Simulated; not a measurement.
Two isomers of C4H7N: A = `CC1=NC1C`, B = `C=CC(C)=N`.

Isolated molecules relaxed with PBE0-D4/def2-TZVP; ΔE leaves out vibrations. CCSD(T)/CBS adds triple-zeta CCSD(T) − MP2 to the extrapolated MP2 energy (def2 sets, frozen cores). DFT in def2-TZVPP. B3LYP here is the variant with VWN-RPA as its local correlation; programs differ in this. Each species was taken in one conformer, which may not be the lowest.

A:

Z-matrix (Å, degrees):
```
C
C 1 1.468
H 1 1.091 2 110.7
H 1 1.093 2 110.0 3 121.2
H 1 1.093 2 110.0 3 -121.1
N 2 1.250 1 140.8 3 0.2
C 2 1.445 1 150.8 3 177.7
C 7 1.500 2 123.2 1 -77.1
H 7 1.090 2 118.6 1 82.7
H 8 1.094 7 110.9 2 -140.1
H 8 1.092 7 110.9 2 -20.1
H 8 1.094 7 111.1 2 100.2
```

B:

```xyz
12

C     1.498    0.478    1.207
C     0.284    0.563    0.679
C    -0.307   -0.456   -0.219
C    -1.235    0.067   -1.272
N    -0.084   -1.705   -0.149
H     1.891    1.253    1.853
H     2.150   -0.365    0.997
H    -0.320    1.448    0.866
H    -2.087    0.573   -0.808
H    -1.596   -0.753   -1.891
H    -0.729    0.806   -1.900
H     0.535   -1.911    0.636
```

Question: Which isomer does CCSD(T)/CBS put lower? Give the gap. (An estimate is asked.)

Answer: The calculation gave: B, by 18.7 kcal/mol.

Question: Give E(B) − E(A) in kcal/mol with PBE0-D4, B3LYP-D4, CCSD(T)/def2-TZVPP, CCSD/def2-TZVPP, B3LYP, B2PLYP, MP2/def2-TZVPP. (Best estimate.)

Answer: The calculation gave: PBE0-D4 -15.2, B3LYP-D4 -19.9, CCSD(T)/def2-TZVPP -18.4, CCSD/def2-TZVPP -18.3, B3LYP -19.2, B2PLYP -18.3, MP2/def2-TZVPP -15.3. None reverses the order clearly.

Largest T1 diagnostic: 0.012.

In def2-TZVPP, CCSD(T) changes the Hartree–Fock value by +2.8 kcal/mol (the triples alone add −0.0 kcal/mol) and MP2 changes it by +5.9 kcal/mol.

Wall times of runs on species here (12 atoms): PBE0-D4/def2-TZVPP single point (2 runs), 1.4 to 2 s each; B3LYP-D4/def2-TZVPP single point (2 runs), 2.1 to 3.3 s each; PBE0-D4/def2-TZVP relaxation (2 runs), 18 to 20 s each; CCSD(T)/def2-TZVPP single point (2 runs), 36 s to 2 min each. They ran on 4 threads of Arm Neoverse V2 or Intel Xeon 6975P-C. The hosts were shared, and the program was a development build.
